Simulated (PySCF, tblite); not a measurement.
# AsH₅Se, a complex of two parts: NMR shifts, interaction energy, infrared bands, spin-spin couplings and electronic excitations

Wanted: the NMR shifts, interaction energy, infrared bands, spin-spin couplings and electronic excitations for `[SeH2]` with `[AsH3]`.

Computed with tblite 0.8.0 and PySCF 2.14.0; each step states its level. No surroundings beyond the atoms listed, unless a continuum is named. Atoms count from 0, parts from 1.

## (1) The system as given

7 atoms, charge 0, multiplicity 1; geometry: rigid parts in contact. Parts: 1 = atoms 0–2, `[SeH2]`, charge 0; 2 = atoms 3–6, `[AsH3]`, charge 0.

## (2) Docking the parts with GFN2-xTB

What the job is given:

```
{"job": {"kind": "dock", "xc": "GFN2-xTB", "basis": "xTB"}, "charge": 0, "multiplicity": 1, "parts": [{"atoms": "0-2", "charge": 0, "multiplicity": 1}, {"atoms": "3-6", "charge": 0, "multiplicity": 1}]}
Se     0.639991    -0.148750     0.129028
H     -0.338684     0.700905     0.750668
H     -0.301307    -0.552155    -0.879696
As    -1.371979    -0.128107    -3.367685
H     -2.418794     0.035245    -2.311747
H     -0.968164    -1.424441    -2.739810
H     -0.396911     0.581772    -2.482924
```

Method: GFN2-xTB search for minima from random contacts, gas phase.

Command:

```bash
$ OMP_NUM_THREADS=1 python cluster_run.py task.json out
```

The driver reads the jobs from task.json and runs them one after another.

The program printed:

```text
step      E/eV     max force
  0    -219.29501    0.339
  1    -219.29873    0.279
  2    -219.31460    0.348
  3    -219.32258    0.385
  4    -219.34310    0.433
  5    -219.36108    0.316
  6    -219.37133    0.172
  7    -219.37412    0.178
  8    -219.37692    0.184
  9    -219.38118    0.222
 10    -219.38433    0.158
 11    -219.38529    0.063
 12    -219.38549    0.026
 13    -219.38556    0.023
 14    -219.38560    0.025
 15    -219.38566    0.020
 16    -219.38571    0.020
 17    -219.38578    0.019
 18    -219.38585    0.023
 19    -219.38592    0.026
 20    -219.38600    0.031
 21    -219.38610    0.035
 22    -219.38626    0.034
 23    -219.38656    0.060
 24    -219.38721    0.103
 25    -219.38811    0.139
 26    -219.38924    0.119
 27    -219.39026    0.095
 28    -219.39037    0.058
 29    -219.39072    0.043
 30    -219.39084    0.054
 31    -219.39112    0.053
 32    -219.39127    0.034
 33    -219.39141    0.026
 34    -219.39145    0.019
 35    -219.39146    0.019
 36    -219.39149    0.016
 37    -219.39153    0.019
 38    -219.39157    0.017
 39    -219.39158    0.010

distinct minima (kcal/mol above the one taken): 0.00 -0.43 0.46 0.84
by PBE0-D3(BJ)/def2-SVP single points: 0.00 0.13 0.38 0.64
binding energy -1.842 kcal/mol
```

Relaxation path: (not every step is listed)

| step | energy from step 0 (eV) | largest force (eV/Å) |
| --- | --- | --- |
| 0 | 0.0000 | 0.3388 |
| 1 | -0.0037 | 0.2783 |
| 2 | -0.0196 | 0.3479 |
| 3 | -0.0276 | 0.3855 |
| 4 | -0.0481 | 0.4328 |
| 5 | -0.0661 | 0.3165 |
| 6 | -0.0763 | 0.1718 |
| 7 | -0.0791 | 0.1785 |
| 8 | -0.0819 | 0.1837 |
| 10 | -0.0893 | 0.1583 |
| 12 | -0.0905 | 0.0263 |
| 14 | -0.0906 | 0.0250 |
| 16 | -0.0907 | 0.0205 |
| 18 | -0.0908 | 0.0220 |
| 20 | -0.0910 | 0.0317 |
| 22 | -0.0913 | 0.0345 |
| 24 | -0.0922 | 0.1031 |
| 26 | -0.0942 | 0.1190 |
| 28 | -0.0954 | 0.0584 |
| 30 | -0.0958 | 0.0537 |
| 32 | -0.0963 | 0.0343 |
| 34 | -0.0964 | 0.0189 |
| 35 | -0.0965 | 0.0195 |
| 36 | -0.0965 | 0.0164 |
| 37 | -0.0965 | 0.0185 |
| 38 | -0.0966 | 0.0163 |
| 39 | -0.0966 | 0.0100 |

Distances of close pairs at the start and the end, largest changes first:

| bond | before (Å) | after (Å) | change (Å) |
| --- | --- | --- | --- |
| As3–H5 | 1.496 | 1.500 | +0.004 |
| Se0–H2 | 1.437 | 1.442 | +0.004 |
| As3–H6 | 1.496 | 1.499 | +0.003 |
| As3–H4 | 1.496 | 1.498 | +0.002 |
| Se0–H1 | 1.437 | 1.437 | +0.000 |

Contacts between the parts in the structure taken on (a selection, picked against the atoms' radii; other short pairs can be missing):

| atoms | distance (Å) | kind (by distance and angle) | angle (°) |
| --- | --- | --- | --- |
| H2···H5 | 2.28 | inside the van der Waals sum | – |

Minima and a leading contact of each: 0.00 kcal/mol, H2···H5 2.28 Å (inside the van der Waals sum); -0.43 kcal/mol, Se0···As3 3.38 Å (chalcogen bond); 0.46 kcal/mol, H1···As3 3.25 Å (at van der Waals distance); 0.83 kcal/mol, H1···H6 2.08 Å (inside the van der Waals sum).

## (3) Geometry optimisation at PBE0-D3(BJ)/def2-TZVPD

What the job is given:

```
{"job": {"xc": "PBE0", "basis": "def2-TZVPD", "d3": "d3bj", "grid": 3, "kind": "geom", "shake": 0.01}, "charge": 0, "multiplicity": 1, "parts": [{"atoms": "0-2", "charge": 0, "multiplicity": 1}, {"atoms": "3-6", "charge": 0, "multiplicity": 1}]}
Se     0.514932    -0.428822     0.524883
H     -0.292558     0.762523     0.811836
H     -0.099554    -0.499376    -0.807341
As    -1.547460    -0.223628    -3.466455
H     -2.333719     0.050835    -2.208241
H     -0.872195    -1.343006    -2.768921
H     -0.494675     0.711940    -3.010775
```

The program printed:

```text
step   0  E = -4639.85060375  max force = 0.014593
step   1  E = -4639.85250099  max force = 0.004952
step   2  E = -4639.85260121  max force = 0.000297
step   3  E = -4639.85260677  max force = 0.000117
optimisation converged
```

Wall time 39 s (1 thread of Arm Neoverse V2, shared host); peak memory 0.62 GiB.

Step by step:

| step | energy from step 0 (eV) | largest force component (eV/Å) |
| --- | --- | --- |
| 0 | 0.0000 | 0.7504 |
| 1 | -0.0516 | 0.2546 |
| 2 | -0.0544 | 0.0153 |
| 3 | -0.0545 | 0.0060 |

Distances of close pairs at the start and the end, largest changes first:

| bond | before (Å) | after (Å) | change (Å) |
| --- | --- | --- | --- |
| As3–H6 | 1.480 | 1.522 | +0.042 |
| As3–H5 | 1.482 | 1.522 | +0.041 |
| As3–H4 | 1.509 | 1.522 | +0.013 |
| Se0–H1 | 1.468 | 1.467 | -0.001 |
| Se0–H2 | 1.469 | 1.469 | -0.000 |

The next job starts from the end point, and lists it.

| at the end point | value |
| --- | --- |
| rotational constants (GHz, main isotopes) | 72.317, 0.609, 0.608 |
| dipole moment (D) | 0.74 |

Contacts at the end point (a selection, picked against the atoms' radii; other short pairs can be missing):

| atoms | distance (Å) | kind (by distance and angle) | angle (°) |
| --- | --- | --- | --- |
| H2···As3 | 3.12 | at van der Waals distance | – |

Against the parts relaxed at this level the binding energy is -1.42 kcal/mol, without counterpoise.

## (4) Nuclear shieldings: PBE0/pcSseg-2

What the job is given:

```
{"job": {"kind": "nmr", "xc": "PBE0", "basis": "pcSseg-2", "pop": true}, "charge": 0, "multiplicity": 1, "parts": [{"atoms": "0-2", "charge": 0, "multiplicity": 1}, {"atoms": "3-6", "charge": 0, "multiplicity": 1}]}
Se     0.472832    -0.291297     0.602243
H     -0.325680     0.900241     0.909778
H     -0.124843    -0.380733    -0.736199
As    -1.522593    -0.349742    -3.531544
H     -2.342806    -0.065468    -2.281158
H     -0.822547    -1.528881    -2.870352
H     -0.426994     0.614894    -3.100492
```

Level: GIAO PBE0/pcSseg-2 NMR shielding, non-relativistic, gas phase.

The program printed:

```text
coarse grid: 27024 points
cycle   1  E = -4639.8959174397  dE = -2.122e+00  |g| = 1.219e+00  |ddm| = 1.854e+00
cycle   2  E = -4639.9021843004  dE = -6.267e-03  |g| = 9.087e-01  |ddm| = 3.786e-01
cycle   3  E = -4639.9341753779  dE = -3.199e-02  |g| = 1.574e-01  |ddm| = 2.045e-01
cycle   4  E = -4639.9354321304  dE = -1.257e-03  |g| = 3.379e-02  |ddm| = 6.303e-02
cycle   5  E = -4639.9355652314  dE = -1.331e-04  |g| = 3.080e-03  |ddm| = 1.894e-02
cycle   6  E = -4639.9355668289  dE = -1.598e-06  |g| = 5.248e-04  |ddm| = 2.641e-03
final grid: 53008 points
cycle   7  E = -4639.9354970756  dE = -8.774e-08  |g| = 5.819e-04  |ddm| = 1.793e-03
cycle   8  E = -4639.9354970758  dE = -2.365e-10  |g| = 7.163e-04  |ddm| = 7.781e-04
cycle   9  E = -4639.9354971234  dE = -4.753e-08  |g| = 4.256e-05  |ddm| = 3.172e-04
cycle  10  E = -4639.9354971238  dE = -4.984e-10  |g| = 5.032e-06  |ddm| = 4.431e-05
converged SCF energy = -4639.9354971238

GIAO shielding tensors (ppm)
atom      isotropic    diamagn.    paramagn.     s11        s22        s33       span
  0 Se    2091.398    3000.138    -908.740   1778.553   1979.235   2516.405    737.852
  1 H       30.156      30.636      -0.480     21.109     25.759     43.601     22.491
  2 H       29.328      32.586      -3.258     18.010     21.698     48.275     30.265
  3 As    1886.503    2877.408    -990.905   1833.030   1907.783   1918.695     85.664
  4 H       28.878      30.172      -1.294     22.434     24.426     39.774     17.341
  5 H       28.874      29.982      -1.109     22.462     24.504     39.655     17.193
  6 H       28.806      30.165      -1.360     22.185     24.410     39.822     17.637

== part 1 alone, relaxed ==
coarse grid: 12280 points
cycle   1  E = -2402.4864803373  dE = -1.115e+00  |g| = 8.695e-01  |ddm| = 1.267e+00
cycle   2  E = -2402.4935107476  dE = -7.030e-03  |g| = 5.782e-01  |ddm| = 2.870e-01
cycle   3  E = -2402.5063129695  dE = -1.280e-02  |g| = 9.480e-02  |ddm| = 1.299e-01
cycle   4  E = -2402.5067206218  dE = -4.077e-04  |g| = 1.571e-02  |ddm| = 3.845e-02
cycle   5  E = -2402.5067729987  dE = -5.238e-05  |g| = 1.795e-03  |ddm| = 1.531e-02
cycle   6  E = -2402.5067739861  dE = -9.874e-07  |g| = 2.555e-04  |ddm| = 1.535e-03
final grid: 23824 points
cycle   7  E = -2402.5067664414  dE = -1.280e-08  |g| = 2.200e-04  |ddm| = 4.833e-04
cycle   8  E = -2402.5067664438  dE = -2.401e-09  |g| = 2.474e-04  |ddm| = 2.658e-04
cycle   9  E = -2402.5067664487  dE = -4.958e-09  |g| = 2.014e-05  |ddm| = 9.629e-05
cycle  10  E = -2402.5067664488  dE = -1.000e-10  |g| = 2.102e-06  |ddm| = 1.670e-05
converged SCF energy = -2402.5067664488

GIAO shielding tensors (ppm)
atom      isotropic    diamagn.    paramagn.     s11        s22        s33       span
  0 Se    2118.914    2998.557    -879.643   1804.033   2009.256   2543.453    739.420
  1 H       30.111      29.219       0.892     21.481     24.685     44.166     22.684
  2 H       30.111      29.220       0.891     21.481     24.685     44.166     22.684

== part 2 alone, relaxed ==
coarse grid: 14752 points
cycle   1  E = -2237.4087821945  dE = -1.016e+00  |g| = 8.528e-01  |ddm| = 1.337e+00
cycle   2  E = -2237.4086790473  dE =  1.031e-04  |g| = 6.970e-01  |ddm| = 2.470e-01
cycle   3  E = -2237.4274748145  dE = -1.880e-02  |g| = 1.083e-01  |ddm| = 1.476e-01
cycle   4  E = -2237.4281587268  dE = -6.839e-04  |g| = 1.602e-02  |ddm| = 5.100e-02
cycle   5  E = -2237.4282218984  dE = -6.317e-05  |g| = 1.241e-03  |ddm| = 1.568e-02
cycle   6  E = -2237.4282223968  dE = -4.984e-07  |g| = 2.450e-04  |ddm| = 1.193e-03
final grid: 29192 points
cycle   7  E = -2237.4282159845  dE = -1.269e-08  |g| = 2.288e-04  |ddm| = 5.320e-04
cycle   8  E = -2237.4282159855  dE = -1.016e-09  |g| = 2.863e-04  |ddm| = 2.459e-04
cycle   9  E = -2237.4282159910  dE = -5.461e-09  |g| = 1.887e-05  |ddm| = 9.343e-05
cycle  10  E = -2237.4282159911  dE = -8.913e-11  |g| = 1.229e-06  |ddm| = 1.753e-05
converged SCF energy = -2237.4282159911

GIAO shielding tensors (ppm)
atom      isotropic    diamagn.    paramagn.     s11        s22        s33       span
  0 As    1918.203    2875.900    -957.697   1832.097   1961.252   1961.260    129.163
  1 H       28.961      28.856       0.105     22.461     23.530     40.892     18.431
  2 H       28.961      28.854       0.107     22.461     23.530     40.892     18.431
  3 H       28.961      28.858       0.104     22.461     23.530     40.892     18.431
```

Wall time 20 s (1 thread of Arm Neoverse V2, shared host); peak memory 0.79 GiB.

No reference compound was run at this level, so shieldings alone are listed.

| atoms | environment | σ (ppm) |
| --- | --- | --- |
| H6 | hydrogen on an arsenic | 28.81 |
| H5 | hydrogen on an arsenic | 28.87 |
| H4 | hydrogen on an arsenic | 28.88 |
| H2 | hydrogen on a selenium | 29.33 |
| H1 | hydrogen on a selenium | 30.16 |
| Se0 | selenium bonded to 2 H | 2091 |
| As3 | arsenic bonded to 3 H | 1887 |

Charges from the same density, by scheme (e):

| atoms | Mulliken | IAO | Hirshfeld | ESP fit |
| --- | --- | --- | --- | --- |
| Se0 | -0.15 | -0.14 | -0.06 | -0.17 |
| As3 | 0.01 | 0.07 | 0.10 | -0.17 |

What binding changes (parts relaxed alone, same level, their own basis):

| atom | σ alone (ppm) | σ in the cluster | shift on binding (ppm) |
| --- | --- | --- | --- |
| As3 | 1918.20 | 1886.50 | +31.70 |
| Se0 | 2118.91 | 2091.40 | +27.52 |
| H1 | 30.11 | 30.16 | -0.05 |
| H2 | 30.11 | 29.33 | +0.78 |
| H6 | 28.96 | 28.81 | +0.16 |
| H5 | 28.96 | 28.87 | +0.09 |
| H4 | 28.96 | 28.88 | +0.08 |

(Part 1 of 3 ends here.)
